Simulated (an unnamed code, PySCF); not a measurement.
Reaction (SMILES): FOF + H+ → F[OH+]F
Each molecule is optimised on its own at B3LYP-D3(BJ)/def2-TZVP (unnamed code). Unstable Hartree-Fock reference: FOF.

Wanted: proton affinity (enthalpy at 298 K, with B3LYP-D3(BJ) rigid-rotor harmonic-oscillator terms from PySCF), positive where the reaction releases energy, in kcal/mol. Cores are frozen in the correlated levels unless marked. Spin-orbit coupling is left out. Non-relativistic unless marked X2C. CBS(X,Y): correlation extrapolated as X^-3; Hartree-Fock from the larger set.

```tsv
level	program	proton affinity (kcal/mol)
HF-D4/def2-TZVPD	PySCF + dftd4	107.3
PBE-D4/def2-TZVPD	unnamed code + dftd4	…
revPBE-D3(BJ)/def2-TZVPD	unnamed code + dftd3	110.4
BP86/def2-TZVPD	PySCF	…
PW6B95-D3(BJ)/def2-TZVPD	PySCF + dftd3	106.0
PW6B95/def2-TZVPD	PySCF	105.9
HSE06-D3(BJ)/def2-TZVPD	unnamed code + dftd3	…
CAM-B3LYP/def2-TZVPD	unnamed code	103.5
B2GP-PLYP/def2-TZVPD	unnamed code	…
PBE-QIDH/def2-TZVPD	unnamed code	106.4
SCS-MP2/cc-pwCVTZ	unnamed code	108.7
X2C-CCSD(T)/cc-pVTZ-DK	unnamed code	111.0
CCSD(T)/CBS(cc-pVTZ,cc-pVQZ)	unnamed code	107.7
```

Problem. What belongs in the gaps?

Solution. 
- PBE-D4/def2-TZVPD, proton affinity (kcal/mol): 108.1
- BP86/def2-TZVPD, proton affinity (kcal/mol): 108.5
- HSE06-D3(BJ)/def2-TZVPD, proton affinity (kcal/mol): 107.8
- B2GP-PLYP/def2-TZVPD, proton affinity (kcal/mol): 104.3
